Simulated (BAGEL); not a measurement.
# CH3NO (formamide): B3LYP/6-31G(d) (density fitting with cc-pvqz-jkfit, spherical functions)

Aim: the energy change on altering one bond length of CH3NO (formamide) at B3LYP/6-31G* (density fitting with cc-pvqz-jkfit, spherical functions), from 2 runs. 

The results are computed with BAGEL 1.2.2.

2 further runs of the same task are left out: 2 set aside as unsound or not needed.

**1. The system as given**

CH3NO has 6 atoms, charge 0, and is taken as a singlet. As SMILES, `NC=O`. The coordinates come from a PBE0-D4/def2-TZVP relaxation. This is one conformer, not always the lowest.

Bond lengths: N1–C2 1.351 Å, C2–O3 1.206 Å, N1–H4 1.006 Å, N1–H5 1.003 Å, C2–H6 1.107 Å. Angles: N1–C2–O3 125.0°, N1–C2–H6 112.3°, O3–C2–H6 122.7°, C2–N1–H4 119.3°, C2–N1–H5 121.3°, H4–N1–H5 119.4°.

**2. A single-point energy at B3LYP/6-31G(d) (density fitting with cc-pvqz-jkfit, spherical functions)**

dft.json

```json
{ "bagel" : [

{
  "title" : "molecule",
  "basis" : "6-31gs.json",
  "df_basis" : "cc-pvqz-jkfit",
  "angstrom" : true,
  "geometry" : [
    { "atom" : "N", "xyz" : [       0.135720,      -0.591040,      -0.333010 ] },
    { "atom" : "C", "xyz" : [      -0.134250,       0.561630,       0.317700 ] },
    { "atom" : "O", "xyz" : [      -1.227890,       0.902670,       0.694540 ] },
    { "atom" : "H", "xyz" : [      -0.614220,      -1.231790,      -0.531520 ] },
    { "atom" : "H", "xyz" : [       1.068760,      -0.819560,      -0.622490 ] },
    { "atom" : "H", "xyz" : [       0.771890,       1.178090,       0.474790 ] }
  ]
},

{
  "title" : "ks",
  "xc_func" : "b3lyp"
},

{
  "title" : "print",
  "file" : "orbitals.molden",
  "orbitals" : true
}

]}
```

The basis set 6-31G* is read from a file made from the Basis Set Exchange's data (not shown).

Started as:

```
BAGEL_NUM_THREADS=1 BAGEL dft.json > dft.out
```

Output:

```text
* using 1 threads per process

  ===============================================================
  ===============================================================

  *** Geometry ***

  { "atom" : "N", "xyz" : [      0.256474,     -1.116904,     -0.629298 ] },
  { "atom" : "C", "xyz" : [     -0.253696,      1.061327,      0.600366 ] },
  { "atom" : "O", "xyz" : [     -2.320376,      1.705799,      1.312490 ] },
  { "atom" : "H", "xyz" : [     -1.160708,     -2.327746,     -1.004427 ] },
  { "atom" : "H", "xyz" : [      2.019664,     -1.548744,     -1.176336 ] },
  { "atom" : "H", "xyz" : [      1.458661,      2.226267,      0.897223 ] },

  Number of auxiliary basis functions:      471

  Since a DF basis is specified, we compute 2- and 3-index integrals:
    o Being stored without compression. Storage requirement is 0.009 GB

  Number of basis functions:       48
  Number of electrons      :       24

    * METHOD: MOLECULE                             0.17

  *** Kohn-Sham DFT ***

    * Removing 9785 points whose weight is below 1.00e-10
    * Grid points: 79651

  === Nuclear Repulsion ===
    71.5344790545

       - DIIS with orbital gradients will be used.

  === KS iteration (b3lyp / 6-31gs.json) ===
      0       -151.14097831          0.18176526           0.13
      1       -141.78996023          0.19536375           0.11
      2       -137.88009026          0.28143803           0.10
      3       -165.92935458          0.13975335           0.10
      4       -167.61310895          0.11300105           0.09
      5       -168.67858431          0.07909005           0.09
      6       -169.47088397          0.04919953           0.09
      7       -169.85182127          0.01539237           0.09
      8       -169.88083072          0.00521412           0.09
      9       -169.88499042          0.00062544           0.10
     10       -169.88505400          0.00015517           0.09
     11       -169.88505721          0.00006130           0.09
     12       -169.88505771          0.00002144           0.09
     13       -169.88505778          0.00000327           0.09
     14       -169.88505778          0.00000137           0.09
     15       -169.88505779          0.00000015           0.09
     16       -169.88505779          0.00000002           0.09
     17       -169.88505779          0.00000002           0.09
     18       -169.88505779          0.00000001           0.10
    * SCF iteration converged.

    * Permanent dipole moment:
           (   -1.065528,     0.841434,     0.633564) a.u.

    * METHOD: KS                                   2.11

    * METHOD: PRINT                                0.01

  ===============================================================
```

Run time: 2.4 s. Hardware: 1 thread of Arm Neoverse V1, shared host; peak memory 0.2 GiB.

**3. The distorted shape at the same level**

input.json

```json
{ "bagel": [

{
  "title": "molecule",
  "basis": "6-31gs.json",
  "df_basis": "cc-pvqz-jkfit",
  "angstrom": true,
  "geometry": [
    { "atom": "N", "xyz": [       1.035668,       0.177877,      -0.094793 ] },
    { "atom": "C", "xyz": [       0.765698,       1.330547,       0.555917 ] },
    { "atom": "O", "xyz": [      -0.327942,       1.671587,       0.932757 ] },
    { "atom": "H", "xyz": [      -0.614220,      -1.231790,      -0.531520 ] },
    { "atom": "H", "xyz": [       1.968708,      -0.050643,      -0.384273 ] },
    { "atom": "H", "xyz": [       1.671838,       1.947007,       0.713007 ] }
  ]
},

{ "title": "ks", "xc_func": "b3lyp" },

{ "title": "print", "file": "orbitals.molden", "orbitals": true }

]}
```

The basis set 6-31G* is read from a file made from the Basis Set Exchange's data (not shown).

Started as:

```
BAGEL_NUM_THREADS=1 BAGEL input.json > input.out
```

Output:

```text
* using 1 threads per process

  ===============================================================
  ===============================================================

  *** Geometry ***

  { "atom" : "N", "xyz" : [      1.957129,      0.336139,     -0.179133 ] },
  { "atom" : "C", "xyz" : [      1.446960,      2.514369,      1.050531 ] },
  { "atom" : "O", "xyz" : [     -0.619721,      3.158842,      1.762655 ] },
  { "atom" : "H", "xyz" : [     -1.160708,     -2.327746,     -1.004427 ] },
  { "atom" : "H", "xyz" : [      3.720319,     -0.095701,     -0.726171 ] },
  { "atom" : "H", "xyz" : [      3.159316,      3.679310,      1.347388 ] },

  Number of auxiliary basis functions:      471

  Since a DF basis is specified, we compute 2- and 3-index integrals:
    o Being stored without compression. Storage requirement is 0.009 GB

  Number of basis functions:       48
  Number of electrons      :       24

    * METHOD: MOLECULE                             0.17

  *** Kohn-Sham DFT ***

    * Removing 8755 points whose weight is below 1.00e-10
    * Grid points: 80681

  === Nuclear Repulsion ===
    68.4521325031

       - DIIS with orbital gradients will be used.

  === KS iteration (b3lyp / 6-31gs.json) ===
      0       -149.96993119          0.18277951           0.13
      1       -141.89814564          0.19522105           0.11
      2       -137.83955365          0.29327328           0.09
      3       -159.77243699          0.21057001           0.10
      4       -166.78271720          0.11838100           0.10
      5       -167.52748653          0.10810324           0.10
      6       -168.30469413          0.08128723           0.10
      7       -167.76414192          0.08312754           0.10
      8       -169.40939051          0.03440857           0.10
      9       -169.63429728          0.01282558           0.10
     10       -169.62512695          0.01404268           0.10
     11       -169.68612244          0.00331312           0.10
     12       -169.68565722          0.00355092           0.10
     13       -169.68867591          0.00052967           0.10
     14       -169.68875306          0.00010776           0.10
     15       -169.68875645          0.00001581           0.10
     16       -169.68875649          0.00000269           0.10
     17       -169.68875649          0.00000154           0.10
     18       -169.68875649          0.00000034           0.10
     19       -169.68875649          0.00000029           0.10
     20       -169.68875649          0.00000027           0.10
     21       -169.68875649          0.00000003           0.10
     22       -169.68875649          0.00000001           0.10
    * SCF iteration converged.

    * Permanent dipole moment:
           (   -0.996229,     0.571743,     0.480256) a.u.

    * METHOD: KS                                   2.58

    * METHOD: PRINT                                0.01

  ===============================================================
```

Run time: 2.9 s. Hardware: 1 thread of Arm Neoverse V1, shared host; peak memory 0.21 GiB.

**4. Outcome**

Level: B3LYP/6-31G* (density fitting with cc-pvqz-jkfit, spherical functions).

```
                                                         quantity          value
                                        first shape: total energy  -169.88506 Eh
                                       first shape: dipole moment         3.81 D
                                         first shape: HOMO energy       -6.90 eV
                                         first shape: LUMO energy        0.94 eV
                                       first shape: HOMO–LUMO gap        7.84 eV
                                    distorted shape: total energy  -169.68876 Eh
                                   distorted shape: dipole moment         3.16 D
                                     distorted shape: HOMO energy       -7.15 eV
                                     distorted shape: LUMO energy       -4.80 eV
                                   distorted shape: HOMO–LUMO gap        2.35 eV
energy change with the N1–H4 bond stretched from 1.006 to 2.214 Å       5.342 eV
```

**Reading.** One bond (distorted shape) is far stretched, which a spin-restricted single reference describes badly; a broken-symmetry solution may lie lower. With the N1–H4 bond stretched from 1.006 to 2.214 Å the energy rises by 5.34 eV (123 kcal/mol). The first shape isn't relaxed at this level, so the change isn't measured from a minimum. A restricted reference can't describe the breaking bond well at this length.
